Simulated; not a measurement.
SiC (P6₃mc, No. 186, 12 atoms in the cell) was calculated with G0W0@PBE (hard PAW, contour deformation).

The same calculation (at the measured cell, 10.360 Å³/atom) with different numerical settings; throughout: response cutoff 70 eV, empty bands 304:

| run | k mesh | quasiparticle gap on the mesh (eV) | quasiparticle gap at Γ (eV) | rough time |
|---|---|---|---|---|
| 1 | 6×6×2 | 2.631 | 6.081 | 10 core-min |
| 2 | 9×9×2 | 2.722 | 6.079 | 50 core-min |
| 3 | 12×12×2 | 2.634 | 6.080 | 3 core-h |

In the column quasiparticle gap on the mesh (eV) the first row differs from the last by -0.003 and the next to last by +0.088. The 9×9×2 mesh leaves out the M point, where the lowest empty state of the other two meshes lies, so its higher gap comes from where the bands are sampled, not from a change in the quasiparticle energies.

The last row is no converged limit: other settings stay fixed.
